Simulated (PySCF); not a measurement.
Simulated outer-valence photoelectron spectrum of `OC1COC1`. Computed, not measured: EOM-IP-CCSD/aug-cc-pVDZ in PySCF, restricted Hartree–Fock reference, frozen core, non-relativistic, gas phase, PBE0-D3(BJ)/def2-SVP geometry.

Each root has a Gaussian of 0.3 eV full width with its one-hole share as area; cross sections and vibrations are left out, and the highest printed point is 100.

ionisation energy (eV), intensity and a bar:
```
      9.4          0 
      9.6          9 ###
      9.8         40 ############
     10.0         16 #####
     10.2          7 ##
     10.4         39 ############
     10.6         19 ######
     10.8          1 
     11.0          4 #
     11.2         33 ##########
     11.4         26 ########
     11.6          2 #
     11.8          0 
     12.0          0 
     12.2          0 
     12.4          0 
     12.6          0 
     12.8          0 
     13.0          0 
     13.2          2 
     13.4         25 ########
     13.6         34 ##########
     13.8          4 #
     14.0          2 
     14.2         39 ############
     14.4        100 ##############################
     14.6         48 ##############
     14.8          5 #
     15.0          0 
     15.2          0 
     15.4          0 
     15.6         10 ###
     15.8         40 ############
     16.0         14 ####
     16.2          0
```

Q: Where are the maxima, and how many lines lie under the curve?

A: 6 maxima, at 9.8, 10.4, 11.3, 13.5, 14.4 and 15.8 eV, from 8 lines. At this width some lines have no maximum of their own.

Q: List the lines with their holes.

A: 
```
E (eV)  leading hole (HF orbital)  area  Koopmans (eV)
  9.82                       HOMO  0.95          11.42
 10.44                     HOMO-1  0.96          11.77
 11.28                     HOMO-2  0.95          12.77
 13.52                     HOMO-3  0.95          15.09
 14.35                     HOMO-5  0.95          15.81
 14.36                     HOMO-4  0.96          15.35
 14.53                     HOMO-6  0.94          16.59
 15.81                     HOMO-7  0.95          17.34
```

The widest gap, 2.24 eV, lies between 11.28 and 13.52 eV. Only orbitals with −ε under 21 eV, eight at most, were ionised, so the high end of the curve may lack lines.

The values belong to the conformer `[OH:1][CH:2]1[CH2:3][O:4][CH2:5]1`: H–O1–C2–C3 50°.

Run time: the PySCF run behind this (11 atoms in its input) needed 3.1 min (wall time) on one thread (processor not recorded).
